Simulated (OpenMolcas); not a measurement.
## Exact exchange and the dipole moment of C3H4F2

The species is C3H4F2 (9 atoms), meant as a singlet with charge 0. SMILES: `C/C(F)=C/F`. The coordinates come from a PBE0-D4/def2-TZVP relaxation.

The dipole moment y, in D, basis def2-SVP; a is the functional's share of exact exchange. Programs: OpenMolcas 26.06.

| functional | program | a | y (D) |
| --- | --- | --- | --- |
| BLYP | OpenMolcas | 0 | 2.32 |
| revPBE | OpenMolcas | 0 | 2.33 |
| B3LYP | OpenMolcas | 0.2 | 2.60 |
| PBE0 | OpenMolcas | 0.25 | ? |
| BHLYP | OpenMolcas | 0.5 | 2.92 |

Task: Fit y = c + s·a to the known rows and predict PBE0.

Result: 
1. Means of the 4 rows: a = 0.1750, y = 2.542.
2. Σ(Δa)² = 0.1675, Σ(Δa·Δy) = 0.20025, so the slope is 0.20025/0.1675 = 1.1955.
3. Intercept: 2.542 − (1.1955) × 0.1750 = 2.333. The largest residual of the fit is 0.028.
4. PBE0: 2.333 + (1.1955) × 0.25 = 2.63 D.

The run gave 2.68 D, so the prediction is off by -0.05 D, more than the largest residual. More exact exchange makes the molecule more polar here.

Cost: 5 timed runs behind this (inputs of 9 atoms) took 35 to 40 s of wall time each (median 39 s), on one thread of Arm Neoverse V1. Launch command of the longest: `pymolcas calc.input > calc.log`. The hosts were shared with other jobs.
